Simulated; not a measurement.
**1T (CdI2-type) TiTe2**

These are PBE-D4 (PAW) values and carry that method's errors.

Cell: relaxed at this level.

- interlayer binding energy: 31.4 meV/Å²
- layer repeat distance: 6.438 Å
- gap between the layers: 2.988 Å

Spin–orbit coupling is not included.

The computed numbers hold no vibrational or temperature effects.

Cost on a shared machine: around 2.8 core-minutes (rough).

The program is a first-principles code.
